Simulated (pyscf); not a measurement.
F–C(F)(F)–O–Si(F)(F)–F (SMILES FC(F)(F)O[Si](F)(F)F) → O=C(F)–F (SMILES O=C(F)F) + F–Si(F)(F)–F (SMILES F[Si](F)(F)F) (elimination; singlet surface; C–F, O–Si broken, F–Si formed). Structures and frequencies: ωB97X-D3(BJ)/def2-SVP in PySCF. Energies in kcal/mol from the reactant's lowest minimum found.

| level | barrier | reaction energy |
|---|---|---|
| ωB97X-D3(BJ)/def2-TZVP | 31.2 | -1.1 |
| PBE/def2-TZVP | [?] | [?] |
| r²SCAN/def2-TZVP | [?] | -2.0 |
| M06-2X/def2-TZVP | 33.4 | +0.9 |
| ωB97M-D3(BJ)/def2-TZVP | 29.9 | -2.9 |
| HF/def2-TZVP | 40.3 | -3.4 |

What belongs in the gaps?


- PBE/def2-TZVP, barrier: 25.7
- PBE/def2-TZVP, reaction energy: -6.8
- r²SCAN/def2-TZVP, barrier: 27.5

The functionals in the table span 7.7 kcal/mol in this barrier, from PBE to M06-2X. One saddle was located; it need not be the lowest between these sides.
